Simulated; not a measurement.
The gradient vanishes at this geometry of C2H2 (point group C2v).

```xyz
4

C     -0.4427     0.4138    -0.5029
C      0.7261     0.2854     0.1062
H     -1.3299    -0.2191    -0.4207
H      1.0464    -0.4802     0.8173
```
Charge 0, spin multiplicity 3.

**Question.** Is this stationary point a minimum or a saddle point for B3LYP (VWN5)/def2-TZVP, unrestricted as run? Give the evidence from the Hessian.

**Answer.** Minimum. Modes (cm⁻¹): 802, 822, 1097, 1633, 3031, 3070. At this level the state lies 361.2 kJ/mol above the end found at multiplicity 1. At this point <S²> = 2.00.
